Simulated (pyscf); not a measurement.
`[O]=[Ru](=[O])(=[O])=[O]` + `[CH4]` → `[CH3][O][Ru](=[O])(=[O])[OH]` [singlet] (addition across a multiple bond or ene-type step; singlet surface; C–H broken, H–O, C–O formed). Single points on ωB97X-D3(BJ)/def2-SVP structures (PySCF, gas phase). Energies in eV from the separated reactants.

```
level                   barrier  reaction energy
----------------------  -------  ---------------
ωB97X-D3(BJ)/def2-TZVP      [?]              [?]
PBE/def2-TZVP               [?]            -0.62
r²SCAN/def2-TZVP           1.23            -0.86
B3LYP-D3(BJ)/def2-TZVP     1.22            -1.52
PBE0-D3(BJ)/def2-TZVP      1.19            -1.67
M06-2X/def2-TZVP           1.19            -2.55
```

Complete the blanks.


- ωB97X-D3(BJ)/def2-TZVP, barrier: 1.40
- ωB97X-D3(BJ)/def2-TZVP, reaction energy: -2.08
- PBE/def2-TZVP, barrier: 1.18

The functionals in the table span 0.22 eV in this barrier, from PBE to ωB97X-D3(BJ). On the product side the descent ends in another minimum, of other shape or electronic state, 0.39 eV over the lowest minimum found and 3.09 eV under the saddle at ωB97X-D3(BJ). The other spin state of H₃C–O–Ru(=O)(=O)–OH [singlet] is not in these data. This is the saddle that the search found; another between the same sides may lie lower. Elements past Kr carry the def2 core potentials, without spin-orbit coupling.
